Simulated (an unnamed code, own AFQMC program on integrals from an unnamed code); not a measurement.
Breaking Al4–Cl6 in C$_{3}$H$_{8}$AlClO, singlet

```
atom    x (Å)    y (Å)    z (Å)
   C  -0.0917   0.0853   1.7114
   C  -0.1175  -0.4452   0.2763
   C   1.2649  -0.8927  -0.2057
  Al  -0.9818   0.7736  -0.9863
   O  -0.5592   0.7368  -2.6308
  Cl  -2.4843   2.1296  -0.3689
   H   0.5576   0.9721   1.8050
   H  -1.0912   0.3773   2.0693
   H   0.3025  -0.6743   2.4095
   H  -0.7825  -1.3335   0.2599
   H   1.9814  -0.0544  -0.2168
   H   1.6871  -1.6657   0.4608
   H   1.2393  -1.3093  -1.2244
   H  -0.9375   1.2713  -3.3306
```

Products: C₃H₈AlO (doublet; CH3–CH(–CH3)–Al–OH) and Cl (doublet), each relaxed with PBE0/def2-SVP like the molecule; electronic energies without zero-point terms. Determinants: RHF, UHF and UHF in that order.

Basis def2-SVP. Noble-gas cores (and the filled d shells of Ga–Kr and In–Xe) are frozen. Integrals, coupled cluster, full CI and functionals: unnamed code; the random walks run on the same integrals in our own AFQMC program. ph-AFQMC/CISD is guided by a CISD state made of CCSD amplitudes; releasing the constraint for a short imaginary time cuts its bias at the price of noise, slowly where states lie close. Uncertainties: one standard error, sampling alone. The errors of all members are added in quadrature.

No full CI on the walks' own integrals is used here. The released AFQMC energy serves as the reference, which it does only where one determinant dominates, the energy is flat over the last release times and near the phaseless one (40 meV or 2 meV an electron, half that with transition metals). On small molecules, where full CI could be run and the noise was under 10 meV, such values lay within 10 meV of it in 19 cases of 20, a flattering rate, since the rule was set on those same cases; what remains of the bias isn't in the error bar. Each member takes its own surest rung, up to full CI.

The best estimate is CCSD(T) at the basis-set limit (CBS: def2-TZVPP and def2-QZVPP, with their diffuse functions for anions and beside diffuse sets, MP2 extrapolated, CCSD(T) minus MP2 from TZVPP) plus the step from CCSD(T) to AFQMC with the constraint released in def2-SVP. Rows without CBS are in def2-SVP, the functionals in def2-TZVP; B2PLYP and the wave-function rows carry a basis error of their own. Core correlation and relativity beyond core potentials are missing, and ± holds the sampling alone.

Cautions: C₃H₈AlClO (singlet): the released value is read at 0.63 1/Eh with a noise of 16 meV, more than in the cases checked, later times being too noisy (meV from the phaseless value at times in 1/Eh: -13 ± 14 at 0.21, -44 ± 17 at 0.42, -19 ± 16 at 0.63, -3 ± 23 at 0.90); C₃H₈AlO (doublet): the released value is read at 0.90 1/Eh with a noise of 17 meV, more than in the cases checked (meV from the phaseless value at times in 1/Eh: -13 ± 16 at 0.21, -32 ± 12 at 0.42, -37 ± 14 at 0.63, -25 ± 17 at 0.90).

Best estimate: 5.353 ± 0.023 eV.

```tsv
level	bond energy (eV)	error against the best estimate (eV)
HF	4.257	-1.096 ± 0.023
MP2	5.162	-0.190 ± 0.023
CCSD	4.961	-0.391 ± 0.023
CCSD(T)	4.996	-0.357 ± 0.023
ph-AFQMC/CISD	5.009 ± 0.018	-0.344 ± 0.029
released AFQMC	4.998 ± 0.023	-0.354
HF/CBS	4.194	-1.158 ± 0.023
MP2/CBS	5.556	0.203 ± 0.023
CCSD(T)/CBS	5.349	-0.003 ± 0.023
PBE	5.087	-0.266 ± 0.023
r2SCAN	5.194	-0.158 ± 0.023
PBE0	5.121	-0.232 ± 0.023
B3LYP	5.007	-0.345 ± 0.023
wB97M-V	5.393	0.040 ± 0.023
B2PLYP	5.143	-0.209 ± 0.023
```

Correlation beyond CCSD(T) changes it by less than twice the noise. Going to the basis-set limit adds 0.353 eV at CCSD(T). The perturbative (T) step is worth +0.035 eV. The functionals spread over 0.385 eV; wB97M-V comes nearest and B3LYP is 0.345 eV too low.

Best estimates are given only where the step beyond CCSD(T) is under 0.3 eV and no member's determinant is very poor (T1 over 0.05, or 0.07 for open shells, ⟨S²⟩ too high by 0.3, two states mixed), so the hardest cases are missing from such tables.

The functionals ran in a triple-zeta set and keep a basis error of their own, a few kJ/mol for each bond in atomization energies and more for double hybrids, so close places among them and the extrapolated levels can swap.

Each member of a difference takes its own highest rung, so a best estimate needn't equal the limit plus the step of one row. Released energies are given only where the last usable release times agree within the noise; a slower fall can still hide under it.

Run times, on AMD EPYC 7R13 (Zen 3): CCSD(T)/def2-SVP in the unnamed code (2 runs), 4.6 to 4.9 s each on one NVIDIA H100 GPU, with one thread; PBE/def2-SVP in the unnamed code (2 runs), 4.2 to 6 s each on one thread; PBE0/def2-SVP in the unnamed code (2 runs), 6 to 8.5 s each on one thread; B2PLYP/def2-SVP in the unnamed code (2 runs), 7.5 to 9.5 s each on one thread; wB97M-V/def2-SVP in the unnamed code (2 runs), 22 to 27 s each on one thread. The times give a sense of scale, and aren't a controlled comparison. The hosts and some GPUs were shared, and the unnamed code was a development build.
